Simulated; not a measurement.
We consider K3Sb (P6₃/mmc, No. 194), described by PBE-D3(BJ) (plane waves, PAW).

Run with plane-wave cutoff 500 eV, scalar-relativistic PAW data made under PBE.

Computed at the level's own relaxed cell.

Estimate the equilibrium volume per atom, lattice constant a and c axis length that the calculation returns.


equilibrium volume per atom: 41.44 Å³/atom
lattice constant a: 6.001 Å
c axis length: 10.628 Å

Spin–orbit coupling is not included.
